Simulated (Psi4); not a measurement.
**BHF2 (SMILES FBF) at B3LYP/6-31G(d) (Cartesian functions)**

What is the vertical ionisation energy of BHF2 at B3LYP/6-31G* (Cartesian functions)? 

The calculation is run with Psi4 1.11.

1 further run of the same task is left out (set aside as unsound or not needed).

### 1 The system as given

The species is BHF2 (4 atoms), meant as a singlet with charge 0. As SMILES, `FBF`. The coordinates come from a PBE0-D4/def2-TZVP relaxation.

Bond lengths: F1–B2 1.313 Å, B2–F3 1.313 Å, B2–H4 1.191 Å. Angles: F1–B2–F3 118.1°, F1–B2–H4 121.0°, F3–B2–H4 121.0°.

### 2 A single-point energy at B3LYP/6-31G(d) (Cartesian functions)

The input, input.dat:

```
memory 1600 mb

molecule mol {
  0 1
  F      1.154300     0.456900    -0.361900
  B     -0.001900    -0.031000     0.025200
  F     -1.095400     0.528700    -0.438900
  H     -0.057000    -0.954600     0.775600
  symmetry c1
}

set globals {
  puream false
  e_convergence 1e-09
  d_convergence 1e-08
  scf_type pk
  dft_radial_points 99
  dft_spherical_points 590
}

E, wfn = energy("b3lyp/6-31G*", return_wfn=True)
oeprop(wfn, "QUADRUPOLE", "DIPOLE", "MAYER_INDICES")
```

Started as:

```sh
psi4 -n 1 input.dat output.dat
```

output.dat:

```text
[...]
  Running in c1 symmetry.
[...]
  Nuclear repulsion =   61.888554759542060
[...]
  Multiplicity = 1
[...]
  Nalpha       = 12
  Nbeta        = 12
[...]
    Number of basis functions: 47
[...]
   @RKS iter   1:  -225.19393916763801   -4.28142e-01   8.68096e-03 ADIIS/DIIS
[...]
   @RKS iter   9:  -225.24522799944634   -3.32534e-11   5.15277e-09 DIIS
[...]
    Orbital Energies [Eh]
    ---------------------
    Doubly Occupied:
       1A    -24.720409     2A    -24.720371     3A     -6.859373
       4A     -1.240175     5A     -1.211441     6A     -0.580873
       7A     -0.531532     8A     -0.510980     9A     -0.489558
      10A     -0.434859    11A     -0.419570    12A     -0.376406
[...]
  @RKS Final Energy:  -225.24522799944634
   => Energetics <=
    Nuclear Repulsion Energy =             61.8885547595420604
    One-Electron Energy =                -435.3283507085308202
    Two-Electron Energy =                 168.7465024422991178
    DFT Exchange-Correlation Energy =     -20.5519344927567005
    Empirical Dispersion Energy =           0.0000000000000000
    VV10 Nonlocal Energy =                  0.0000000000000000
    Total Energy =                       -225.2452279994463424
[...]
 Multipole Moments:
 ------------------------------------------------------------------------------------
     Multipole            Electronic (a.u.)      Nuclear  (a.u.)        Total (a.u.)
 ------------------------------------------------------------------------------------
 L = 1.  Multiply by 2.5417464519 to convert [e a0] to [Debye]
 Dipole X            :          0.0551633           -0.0675938           -0.0124305
 Dipole Y            :          0.9277047           -1.1322755           -0.2045708
 Dipole Z            :         -0.7537220            0.9199550            0.1662330
 Magnitude           :                                                    0.2638885
 L = 2.  Multiply by 1.3450342976 to convert [e a0^2] to [Debye ang]
 Quadrupole XX       :        -94.2981524           81.3672549          -12.9308974
 Quadrupole XY       :          2.0367064           -1.9996459            0.0370605
[...]
```

Wall time 3.6 s (1 thread of Intel Xeon 6975P-C (Granite Rapids), shared host); peak memory 0.51 GiB.

### 3 The doublet cation, same level

The input, bf2h.xyz:

```xyz
4
BF2H
F      1.154300     0.456900    -0.361900
B     -0.001900    -0.031000     0.025200
F     -1.095400     0.528700    -0.438900
H     -0.057000    -0.954600     0.775600
```

The input, run.py:

```python
import numpy as np
from ase.calculators.psi4 import Psi4
from ase.io import read

atoms = read('bf2h.xyz')
calc = Psi4(atoms=atoms, method='b3lyp', basis='6-31G*', memory='1600MB', num_threads=1, charge=1, multiplicity=2, label='calc', reference='uks')
calc.psi4.set_options({'puream': False, 'e_convergence': 1e-09, 'd_convergence': 1e-08, 'scf_type': 'pk', 'dft_radial_points': 99, 'dft_spherical_points': 590, 'maxiter': 100})
atoms.calc = calc

print(f'energy: {atoms.get_potential_energy():.6f} eV')
```

Started as:

```sh
python run.py
```

calc.dat:

```text
[...]
  Running in c1 symmetry.
[...]
  Nuclear repulsion =   61.888554759542060
[...]
  Multiplicity = 2
[...]
  Nalpha       = 12
  Nbeta        = 11
[...]
    Number of basis functions: 47
[...]
   @UKS iter   1:  -224.70664843090077    5.91483e-02   6.00112e-03 DIIS/ADIIS
[...]
   @UKS iter  11:  -224.73825899224656   -1.16529e-12   6.44568e-09 DIIS
[...]
   @S^2 Observed:                7.550420555E-01
[...]
    Orbital Energies [Eh]
    ---------------------
    Alpha Occupied:
       1A    -25.094850     2A    -25.094827     3A     -7.241042
       4A     -1.596260     5A     -1.568934     6A     -0.936374
       7A     -0.884247     8A     -0.883788     9A     -0.826369
      10A     -0.774768    11A     -0.774316    12A     -0.773289
    Alpha Virtual:
      13A     -0.326531    14A     -0.180413    15A     -0.126726
      16A     -0.062759    17A      0.098685    18A      0.106670
      19A      0.198851    20A      0.235555    21A      0.492874
      22A      0.783967    23A      0.789329    24A      0.792085
      25A      0.800495    26A      0.984317    27A      1.001982
[...]
  @UKS Final Energy:  -224.73825899224656
   => Energetics <=
    Nuclear Repulsion Energy =             61.8885547595420604
    One-Electron Energy =                -426.8655033484932346
    Two-Electron Energy =                 160.4265478618909810
    DFT Exchange-Correlation Energy =     -20.1878582651863603
    Empirical Dispersion Energy =           0.0000000000000000
    VV10 Nonlocal Energy =                  0.0000000000000000
    Total Energy =                       -224.7382589922465570
[...]
 Multipole Moments:
 ------------------------------------------------------------------------------------
     Multipole            Electronic (a.u.)      Nuclear  (a.u.)        Total (a.u.)
 ------------------------------------------------------------------------------------
 L = 1.  Multiply by 2.5417464519 to convert [e a0] to [Debye]
 Dipole X            :          0.0029458           -0.0675938           -0.0646480
 Dipole Y            :          0.0495210           -1.1322755           -1.0827545
 Dipole Z            :         -0.0401986            0.9199550            0.8797564
 Magnitude           :                                                    1.3966059
[...]
```

On the terminal:

```text
energy: -6115.439520 eV
```

Run time: 5.7 s. Hardware: 1 thread of Intel Xeon 6975P-C (Granite Rapids), shared host; peak memory 0.52 GiB.

### 4 What came out

Level: B3LYP/6-31G* (Cartesian functions).

| quantity | value |
| --- | --- |
| singlet BHF2: total energy | -225.24523 Eh |
| singlet BHF2: dipole moment | 0.67 D |
| singlet BHF2: HOMO energy | -10.24 eV |
| singlet BHF2: LUMO energy | 0.08 eV |
| singlet BHF2: HOMO–LUMO gap | 10.32 eV |
| doublet cation: total energy | -224.73826 Eh |
| doublet cation: HOMO energy (highest over α and β) | -19.97 eV |
| doublet cation: LUMO energy (lowest over α and β) | -17.30 eV |
| doublet cation: ⟨S²⟩ | 0.755 |
| vertical ionisation energy (to the doublet cation) | 13.795 eV |

In words: The vertical ionisation energy comes to 13.80 eV (318 kcal/mol). −ε(HOMO) before ionisation, 10.24 eV, is 3.55 eV below this ionisation energy.
